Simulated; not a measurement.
Input file for the program: R-CCSD(T)/aug-cc-pVDZ on CH2F2 (SMILES FCF) with ghost functions, monomers drawn apart or pushed together.

Input:
```yaml
crystal:
  periodic: [false, false, false]
  atoms:
    - {symbol: F, position_ang: [0.49361434, -1.36209453, 3.72157250]}
    - {symbol: C, position_ang: [-0.24738501, -0.32856736, 4.21067471]}
    - {symbol: F, position_ang: [0.38698915, 0.83804095, 3.90572143]}
    - {symbol: H, position_ang: [-0.30316397, -0.42217423, 5.29641177]}
    - {symbol: H, position_ang: [-1.22169466, -0.33479568, 3.72105958]}
basis:
  gaussian:
    orbitals: aug-cc-pVDZ
    ghost_atoms:
      - {symbol: N, position_ang: [0.35842510, 0.06215926, -0.26468266]}
      - {symbol: N, position_ang: [-0.49305022, -0.03038760, 0.41040955]}
magnetization: {spin_polarized: false}
correlation: {method: ccsd_t, electrons: outside_noble_gas}
scf: {lower_state_search: off}
```

The head of its log:

```
WARN dft: RAYON_NUM_THREADS=1 ignored (pool sized by the plan → 1); use --threads N
Functional definition: HF
these checks for a lower state are left out or cut short: stability, starts, cluster_reference, orbital_swaps, neighbouring_geometries, increment
integrals: 0.24 GiB planned
1077 factors; integrals over basis functions are off by at most 7.1e-4 eV
mean field: 0.27 GiB planned
mean field evaluation 1: about -6472.9368 eV, gradient 2.8e1 eV
mean field evaluation 2: about -6472.9376 eV, gradient 2.8e1 eV
mean field evaluation 4: about -6474.4262 eV, gradient 2.4e0 eV
mean field evaluation 8: about -6474.4450 eV, gradient 8.1e-5 eV
mean field -6474.44502647 eV, -237.9314661864 hartree, gradient 7.2e-7 eV, S^2 0.000000; 0 other end points of the search recorded, 0 dependent functions left out
3 core orbitals not correlated
reference -6474.44502647 eV, -237.9314661864 hartree; 10, 10 occupied and 120, 120 virtual orbitals, 1077 factors
```

Q: What total energy does the run end on?

A: -238.5157 hartree (reference determinant -237.9315, T1 diagnostic 0.013).
